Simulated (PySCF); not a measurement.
# [BNH4]− (SMILES [BH2-]N) at FCI/STO-3G

What is the energy change on altering one bond length of [BNH4]− at FCI/STO-3G? The job is set up through a Python script.

The results are computed with PySCF 2.14.0.

7 further runs of the same task are left out: 7 set aside as unsound or not needed.

## (1) Starting point

[BNH4]− has 6 atoms, charge -1, and is taken as a doublet. As SMILES, `[BH2-]N`. The shape is that of a GFN2-xTB optimisation.

Bond lengths: B1–N2 1.573 Å, B1–H3 1.274 Å, B1–H4 1.250 Å, N2–H5 1.029 Å, N2–H6 1.021 Å. Angles: B1–N2–H5 111.6°, B1–N2–H6 108.4°, N2–B1–H3 113.0°, N2–B1–H4 110.8°, H5–N2–H6 104.9°, H3–B1–H4 110.4°.

## (2) A single-point energy at FCI/STO-3G

Input file input.py:

```python
# [BH2-]N
from pyscf import gto, scf, mcscf

mol = gto.M(
    atom='''
B   -0.409200  -0.684370   0.181230
N   -0.175110   0.868880   0.098520
H    0.620240  -1.323070   0.573900
H   -0.807710  -1.131940  -0.915350
H    0.296220   1.134010  -0.776380
H    0.475560   1.136490   0.838070
''',
    max_memory=1860,
    charge=-1,
    spin=1,
    basis='sto-3g',
    verbose=3,
)

myscf = scf.ROHF(mol)
myscf.conv_tol = 1e-10
myscf.kernel()
if not myscf.converged:
    myscf = myscf.newton().run(myscf.mo_coeff, myscf.mo_occ)

cas = mcscf.CASCI(myscf, myscf.mo_coeff.shape[-1] - 2, (mol.nelec[0] - 2, mol.nelec[1] - 2))  # full CI above the frozen core
cas.fix_spin_(ss=0.75)
cas.kernel()
e_tot = cas.e_tot
print('E(%s) = %.9f' % ('FCI', e_tot))
```

On the command line:

```console
OMP_NUM_THREADS=1 python input.py
```

Standard output:

```text
converged SCF energy = -80.2079914158601
CASCI E = -80.3146522463276  E(CI) = -32.1726432023149  S^2 = 0.7500000
E(FCI) = -80.314652246
```

It took 14 s on 1 thread of Arm Neoverse V1, shared host; peak memory 0.26 GiB.

## (3) The distorted shape, same level

Input file geometry.xyz:

```xyz
6

B     -0.090381    -0.326301     1.058526
N      0.143709     1.226949     0.975816
H      0.939059    -0.965001     1.451196
H     -0.807710    -1.131940    -0.915350
H      0.615039     1.492079     0.100916
H      0.794379     1.494559     1.715366
```

Input file run.py:

```python
from pyscf import gto, mcscf

system = gto.Mole()
system.atom = 'geometry.xyz'
system.max_memory = 1860
system.verbose = 3
system.basis = 'sto-3g'
system.charge = -1
system.spin = 1
system.build()

mf = system.ROHF()
mf.conv_tol = 1e-10
mf.kernel()
if not mf.converged:
    mf = mf.newton().run(mf.mo_coeff, mf.mo_occ)

cas = mcscf.CASCI(mf, mf.mo_coeff.shape[-1] - 2, (system.nelec[0] - 2, system.nelec[1] - 2))  # full CI above the frozen core
cas.fix_spin_(ss=0.75)
cas.kernel()
e_tot = cas.e_tot
print('E(%s) = %.9f' % ('FCI', e_tot))
```

On the command line:

```console
OMP_NUM_THREADS=1 python run.py
```

Standard output:

```text
converged SCF energy = -80.0278420695349
CASCI E = -80.1675703491731  E(CI) = -31.0048610960868  S^2 = 0.7500000
E(FCI) = -80.167570349
```

It took 21 s on 1 thread of Arm Neoverse V1, shared host; peak memory 0.28 GiB.

## (4) Summary of results

At FCI/STO-3G, 2 core orbitals frozen:

| quantity | value |
| --- | --- |
| first shape: total energy | -80.31465 Eh |
| first shape: correlation energy (2 core orbitals frozen) | -106.7 mEh |
| distorted shape: total energy | -80.16757 Eh |
| distorted shape: correlation energy (2 core orbitals frozen) | -139.7 mEh |
| energy change with the B1–H4 bond stretched from 1.250 to 2.249 Å | 4.002 eV |

With the B1–H4 bond stretched from 1.250 to 2.249 Å the energy rises by 4.00 eV (386 kJ/mol). The first shape isn't relaxed at this level, so the change isn't measured from a minimum. The minimal basis adds a large error of its own. The HOMO (first shape) lies at positive energy, 11.10 eV: the electron is unbound at this level or held by a compact basis; values depend on the basis. Mulliken charges (distorted shape) of the mean-field density run from -0.54 on H4 to +0.09 on B1; they depend strongly on the basis. The HOMO (distorted shape) lies at positive energy, 8.70 eV: the electron is unbound at this level or held by a compact basis; values depend on the basis.
